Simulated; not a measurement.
The first iterations of a band of AlClH4O (7 atoms, charge 0, multiplicity 1).

Level of theory: RKS PBE0-D4/def2-SVP.

```json
{
  "movable images": "7",
  "climbing image": "yes",
  "spring": "5.0 eV/Å²",
  "optimiser": "quadratic models (default)",
  "start path": "through a guess of the saddle point",
  "force threshold": "0.05 eV/Å",
  "iteration limit": "60",
  "end points": "relaxed"
}
```

First end point:

```xyz
7
Properties=species:S:1:pos:R:3
Al 0.053 0.037 0.113
H 0.040 0.710 1.557
Cl 1.823 0.369 -1.034
H -1.280 -0.210 -0.724
O 0.289 -1.859 0.716
H -0.372 -2.501 0.427
H 0.491 -2.024 1.646
```

Last end point:

```xyz
7
Properties=species:S:1:pos:R:3
Al 0.072 -0.621 -0.268
H 0.358 0.278 1.853
Cl 1.782 0.483 -0.796
H -1.354 0.019 -0.454
O 0.326 -2.254 0.132
H -0.348 -2.927 0.228
H 0.207 -0.457 2.006
```

| iteration | highest image above the first end (eV) | largest band force component (eV/Å) |
| --- | --- | --- |
| 1 | 2.141 | 3.659 |
| 2 | 1.052 | 1.811 |

Task: Does the band converge within its limit, and where does its top end?

Result: The forces met the threshold. It ended after 8 iterations with the highest image 0.723 eV above the first end. A vibrational analysis at the climbing image gives one clearly imaginary mode, 1201i cm⁻¹: a first-order saddle point. The orbitals stay closed-shell, which can raise the energy where a bond breaks towards radicals; this wasn't checked here.

The run took 2.2 min on 1 thread of Arm Neoverse V1, with other jobs on the host, peak memory 0.13 GiB.
